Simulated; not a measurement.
Ideal-gas functions of ClH$_{4}$PSi (`P[SiH2]Cl`) at 298.15 K and 1 bar, from a frequency run at PBE0-D4/def2-TZVP.

Molar mass 98.54 g/mol, point group C1 (symmetry number 1), electronic degeneracy 1, moments of inertia 43.196, 215.881, 249.357 u Å². Harmonic wavenumbers (cm⁻¹, unscaled): 121, 158, 442, 459, 553, 649, 668, 754, 848, 946, 1085, 2231, 2243, 2394, 2414.

Use S(trans) = R[1.5 ln M + 2.5 ln T − 1.1517]; rotational temperatures θ = 24.2544 K / I; S(rot) = R[ln(√π/σ · √(T³/θAθBθC)) + 1.5]; for each mode x = 1.438777 ν̃/T, S = R[x/(eˣ − 1) − ln(1 − e⁻ˣ)] and H = RT x/(eˣ − 1); 1 cm⁻¹ = 0.0119627 kJ/mol; R = 8.31446 J/(mol·K).

Problem. By hand: the entropy, in J/(mol·K).

Solution. Translation 166.1. Rotation: θ = 0.5615, 0.1124, 0.0973 K, giving 109.5. Vibration, mode by mode: 12.90, 10.77, 3.43, 3.22, 2.25, 1.56, 1.45, 1.04, 0.72, 0.49, 0.28, 0.00, 0.00, 0.00, 0.00, in all 38.1. Electronic 0.0. Sum 313.7 J/(mol·K).

Problem. By hand: H − E and G − E in kJ/mol, counted from the electronic energy.

Solution. Zero-point energy ½ × 15965 × 0.0119627 = 95.5; thermal vibration 6.6; translation, rotation and pV give 4 RT = 9.9. H − E = 112.0 kJ/mol, and G − E = 112.0 − 298.15 × 313.7/1000 = 18.5 kJ/mol.

Vibration gives 12 % of the entropy, 12.9 J/(mol·K) of it from the mode under 150 cm⁻¹: soft modes count most, and the harmonic formula is weakest for them. The sum counts one conformer and one mirror image; others add a mixing term.

Wall times of runs on this molecule (7 atoms): PBE0-D4/def2-TZVP relaxation, 19 s; PBE0-D4/def2-TZVP vibrational analysis, 77 s. They ran on 2 threads of Arm Neoverse V1. The hosts were shared, so the times are rough. The program was a development build.
